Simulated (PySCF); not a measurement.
# CCSDT/STO-3G run of AlH3Cl− (SMILES [AlH3-][Cl])

What is the vertical singlet–triplet gap of AlH3Cl− at CCSDT/STO-3G? 

Program for the calculation: PySCF 2.14.0.

12 further runs of the same task are left out: 1 that didn't finish, 11 set aside as unsound or not needed.

## Step 1: The system as given

The species is AlH3Cl− (5 atoms), meant as a singlet with charge -1. SMILES: `[AlH3-][Cl]`. Geometry: a GFN2-xTB relaxation, a rough one for these elements and not checked as a minimum.

Bond lengths: Al1–Cl2 2.098 Å, Al1–H3 1.609 Å, Al1–H4 1.608 Å, Al1–H5 1.608 Å. Angles: Cl2–Al1–H3 107.0°, Cl2–Al1–H4 107.0°, Cl2–Al1–H5 107.1°, H3–Al1–H4 111.8°, H3–Al1–H5 111.7°, H4–Al1–H5 111.8°.

## Step 2: A single-point energy at CCSDT/STO-3G

The input, job.py:

```python
from pyscf import gto, scf, cc

system = gto.Mole()
system.atom = [
    ('Al', (0.109160, -0.000440, -0.082500)),
    ('Cl', (-1.562720, -0.002110, 1.184250)),
    ('H', (0.226090, 1.478490, -0.704190)),
    ('H', (-0.160190, -1.106410, -1.218300)),
    ('H', (1.387660, -0.369540, 0.820730)),
]
system.max_memory = 1860
system.verbose = 3
system.charge = -1
system.spin = 0
system.basis = 'sto-3g'
system.build()

mf = scf.RHF(system)
mf.conv_tol = 1e-10
mf.kernel()
if not mf.converged:
    mf = mf.newton().run(mf.mo_coeff, mf.mo_occ)

mycc = cc.CCSDT(mf, frozen=10)
mycc.kernel()
energy = mycc.e_tot
print(f'total energy: {energy:.8f} hartree')
```

Launch:

```bash
$ OMP_NUM_THREADS=1 python job.py
```

The program printed:

```text
converged SCF energy = -695.309688128955
_make_eris_incore_RCCSDT

WARN: A large `blksize` is being used, which may cause large memory consumption
      for storing contraction intermediates. If memory is sufficient, consider using
      `pyscf.cc.rccsdt_highm.RCCSDT` instead.

RCCSDT converged
E(RCCSDT) = -695.3622455521527   E_corr = -0.0525574231973527
E_corr(same-spin) = -0.00113420293341527
E_corr(oppo-spin) = -0.0514232202639374
total energy: -695.36224555 hartree
```

Wall time 1.2 s (1 thread of Arm Neoverse N1, shared host); peak memory 0.1 GiB.

## Step 3: The triplet, same level

The input, job.py:

```python
from pyscf import gto, scf, cc

mol = gto.Mole()
mol.atom = [
    ('Al', (0.109160, -0.000440, -0.082500)),
    ('Cl', (-1.562720, -0.002110, 1.184250)),
    ('H', (0.226090, 1.478490, -0.704190)),
    ('H', (-0.160190, -1.106410, -1.218300)),
    ('H', (1.387660, -0.369540, 0.820730)),
]
mol.spin = 2
mol.max_memory = 1860
mol.basis = 'sto-3g'
mol.charge = -1
mol.verbose = 3
mol.build()

myscf = scf.UHF(mol)
myscf.conv_tol = 1e-10
myscf.kernel()
if not myscf.converged:
    myscf = myscf.newton().run(myscf.mo_coeff, myscf.mo_occ)

mycc = cc.CCSDT(myscf, frozen=10)
mycc.kernel()
etot = mycc.e_tot
print('E = %.10f Eh' % etot)
```

Launch:

```bash
$ OMP_NUM_THREADS=1 python job.py
```

The program printed:

```text
WARN: HOMO 0.297708595340149 >= LUMO -0.312850042368426

WARN: HOMO 0.404893900867771 >= LUMO 0.238349609314898

WARN: HOMO 0.389882555093529 >= LUMO 0.283423582173461

WARN: HOMO 0.380515893836827 >= LUMO 0.30096636401777

WARN: HOMO 0.376452222221998 >= LUMO 0.310557309468908

WARN: HOMO 0.377567093199475 >= LUMO 0.308545494458523

WARN: HOMO 0.370603070339689 >= LUMO 0.322525486212246

WARN: HOMO 0.391982329452042 >= LUMO 0.29241005851289

WARN: HOMO 0.378678167471888 >= LUMO 0.310949341400242

WARN: HOMO 0.380808099758104 >= LUMO 0.311558390257049

WARN: HOMO 0.379756259032251 >= LUMO 0.310993847832688

WARN: HOMO 0.379646835196241 >= LUMO 0.313558343740881

WARN: HOMO 0.379239864092975 >= LUMO 0.313590387174946

WARN: HOMO 0.379459642992866 >= LUMO 0.312993390768907

WARN: HOMO 0.379385297384835 >= LUMO 0.313133739667031

WARN: HOMO 0.379392925592287 >= LUMO 0.313112780547471

WARN: HOMO 0.379393874136227 >= LUMO 0.313114148686387

WARN: HOMO 0.379393087064522 >= LUMO 0.313114240309749

WARN: HOMO 0.379393118499522 >= LUMO 0.313114194648615

converged SCF energy = -694.855621484695  <S^2> = 2.0083466  2S+1 = 3.0055592
_make_eris_incore_UCCSDT

WARN: A large `blksize_v_aaa` is being used, which may cause large memory consumption
      for storing contraction intermediates. If memory is sufficient, consider using
      `pyscf.cc.uccsdt_highm.UCCSDT` instead.

WARN: A large `blksize_v_aab` is being used, which may cause large memory consumption
      for storing contraction intermediates. If memory is sufficient, consider using
      `pyscf.cc.uccsdt_highm.UCCSDT` instead.

UCCSDT converged
E(UCCSDT) = -694.9304744004229   E_corr = -0.07485291572785141
E_corr(same-spin) = -0.00144161544954591
E_corr(oppo-spin) = -0.0734113002783055
E = -694.9304744004 Eh
```

It took 4.2 s on 1 thread of Arm Neoverse N1, shared host; peak memory 0.1 GiB.

## Step 4: Results

At CCSDT/STO-3G, 10 core orbitals frozen:

| quantity | value |
| --- | --- |
| singlet: total energy | -695.36225 Eh |
| singlet: HOMO energy (Hartree–Fock orbitals) | -2.14 eV |
| singlet: LUMO energy (Hartree–Fock orbitals) | 20.19 eV |
| singlet: HOMO–LUMO gap (to an unbound level, set by the basis) | 22.32 eV |
| singlet: correlation energy (10 core orbitals frozen) | -52.6 mEh |
| singlet: T1 diagnostic | 0.005 |
| triplet: total energy | -694.93047 Eh |
| triplet: HOMO energy (Hartree–Fock orbitals) (highest over α and β) | 10.32 eV |
| triplet: correlation energy (10 core orbitals frozen) | -74.9 mEh |
| triplet: ⟨S²⟩ of the reference determinant | 2.008 |
| triplet: T1 diagnostic | 0.020 |
| vertical energy of the triplet above the singlet | 11.749 eV |

At this shape the triplet lies 11.75 eV (1134 kJ/mol) above the singlet. For an anion a state so high probably lies above electron detachment. In a minimal basis such a difference can be off by several eV, whatever the method. The HOMO (triplet) lies at positive energy, 10.32 eV: the electron is unbound at this level or held by a compact basis; values depend on the basis.
